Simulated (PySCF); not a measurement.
The aim was a calculation of CHF$_{3}$, charge -1, doublet, at the geometry of the source list (a state made from the parent by changing its charge; the spin is typed, not shown lowest) (a gas-phase anion, which may not be bound at this level) with PySCF with CASSCF(7,8)/cc-pVDZ.

Input for PySCF:
```python
from pyscf import gto, scf, mcscf
import numpy

mol = gto.M(
    atom='''
F     1.08480000   -0.63670000   -0.36260000
C    -0.00130000    0.00550000    0.05820000
F    -1.06950000   -0.66680000   -0.35070000
F    -0.02030000    1.20710000   -0.50350000
H     0.00620000    0.09090000    1.15860000
''',
    basis='cc-pvdz',
    charge=-1,
    spin=1,
    verbose=4,
)

mf = scf.ROHF(mol)
mf.kernel()
mc = mcscf.CASSCF(mf, 7, 8)
mc.fix_spin_(ss=0.75)
mc.kernel()
occ = numpy.linalg.eigvalsh(mc.fcisolver.make_rdm1(mc.ci, mc.ncas, mc.nelecas))[::-1]
ss = mc.fcisolver.spin_square(mc.ci, mc.ncas, mc.nelecas)[0]
print('natural occupations', occ.round(4), ' <S^2>', round(ss, 4))
```

Output, abridged:

```
******** <class 'pyscf.scf.rohf.ROHF'> ********
method = ROHF
initial guess = minao
damping factor = 0
level_shift factor = 0
DIIS = <class 'pyscf.scf.diis.CDIIS'>
diis_start_cycle = 1
diis_space = 8
diis_damp = 0
SCF conv_tol = 1e-09
SCF conv_tol_grad = None
SCF max_cycles = 50
direct_scf = True
direct_scf_tol = 1e-13
num. doubly occ = 17  num. singly occ = 1
Set gradient conv threshold to 3.16228e-05
init E= -337.31704400151
  HOMO = 0.200599771435551  LUMO = 0.291446366363733  gap/eV = 2.47206
cycle= 1 E= -336.494720464695  delta_E= 0.822  |g|= 0.758  |ddm|= 8.27
  HOMO = 0.324988108231517  LUMO = 0.552277428015939  gap/eV = 6.18486
cycle= 2 E= -336.581581561036  delta_E= -0.0869  |g|= 0.42  |ddm|= 1.55
  HOMO = 0.350594647612245  LUMO = 0.593671860585782  gap/eV = 6.61447
cycle= 3 E= -336.611351364812  delta_E= -0.0298  |g|= 0.0472  |ddm|= 0.718
  HOMO = 0.345937558738837  LUMO = 0.596847085503171  gap/eV = 6.82760
cycle= 4 E= -336.612440720243  delta_E= -0.00109  |g|= 0.0127  |ddm|= 0.174
  HOMO = 0.345242247400463  LUMO = 0.594791572489868  gap/eV = 6.79058
cycle= 5 E= -336.612522121282  delta_E= -8.14e-05  |g|= 0.00311  |ddm|= 0.0423
  HOMO = 0.345683006527876  LUMO = 0.595410412184579  gap/eV = 6.79543
cycle= 6 E= -336.612527358387  delta_E= -5.24e-06  |g|= 0.000616  |ddm|= 0.0166
  HOMO = 0.345674172804028  LUMO = 0.595345080825254  gap/eV = 6.79389
cycle= 7 E= -336.612527538392  delta_E= -1.8e-07  |g|= 0.000136  |ddm|= 0.00164
  HOMO = 0.345693371873783  LUMO = 0.595356907411672  gap/eV = 6.79369
cycle= 8 E= -336.612527548668  delta_E= -1.03e-08  |g|= 4.07e-05  |ddm|= 0.000435
  HOMO = 0.345695499800145  LUMO = 0.595356979054552  gap/eV = 6.79363
cycle= 9 E= -336.612527549167  delta_E= -4.99e-10  |g|= 1.42e-05  |ddm|= 5.28e-05
  HOMO = 0.345695663397812  LUMO = 0.595356687301283  gap/eV = 6.79362
Extra cycle  E= -336.61252754922  delta_E= -5.28e-11  |g|= 7.65e-06  |ddm|= 2.03e-05
converged SCF energy = -336.61252754922
Traceback (most recent call last):
  File "input.py", line 22, in <module>
  File "site-packages/pyscf/mcscf/mc1step.py", line 870, in kernel
  File "site-packages/pyscf/mcscf/casci.py", line 875, in check_sanity
  File "site-packages/pyscf/mcscf/casci.py", line 825, in ncore
AssertionError
```

**Question.** What went wrong, and how is it mended?

**Answer.** The numbers of orbitals and electrons are swapped; PySCF takes orbitals first. The run stops with an error: `AssertionError`. Mend: CASSCF(mf, 8, 7).
```diff
 mf.kernel()
-mc = mcscf.CASSCF(mf, 7, 8)
+mc = mcscf.CASSCF(mf, 8, 7)
 mc.fix_spin_(ss=0.75)
```
The mended run converges to -336.70875 Eh.
